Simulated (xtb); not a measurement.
N$_{2}$O (SMILES N#[N+][O-]), singlet, at a GFN2-xTB geometry. Base run: xtb with GFN1-xTB.

Here is a job for xtb.
```
$ xtb mol.xyz --gfn 1 --chrg 0 --uhf 0 --json

# file mol.xyz
3

N     -0.00000000    -0.00000000    -1.17224503
N     -0.00000000    -0.00000000    -0.06654726
O      0.00000000     0.00000000     1.08394325
```

Variants of this job, named by their change:

```json
[
 {"change": "base", "ΔE vs base (kcal/mol)": "0.000", "SCF cycles": "8", "dipole (D)": "0.21"},
 {"change": "charge = 0; multiplicity = 3", "ΔE vs base (kcal/mol)": "155.7", "SCF cycles": "8", "dipole (D)": "0.06"},
 {"change": "charge = 1; multiplicity = 2", "ΔE vs base (kcal/mol)": "445.5", "SCF cycles": "9", "dipole (D)": "-"},
 {"change": "charge = 2; multiplicity = 1", "ΔE vs base (kcal/mol)": "1124.8", "SCF cycles": "10", "dipole (D)": "-"},
 {"change": "charge = 0; multiplicity = 5", "ΔE vs base (kcal/mol)": "322.2", "SCF cycles": "9", "dipole (D)": "0.11"},
 {"change": "charge = 1; multiplicity = 4", "ΔE vs base (kcal/mol)": "604.1", "SCF cycles": "9", "dipole (D)": "-"},
 {"change": "charge = -1; multiplicity = 2", "ΔE vs base (kcal/mol)": "-57.97", "SCF cycles": "8", "dipole (D)": "-"}
]
```

All states are at the same geometry, so the differences are vertical. In GFN-xTB differences between charges lack an empirical shift and aren't ionisation energies, and spin states lack spin polarisation.
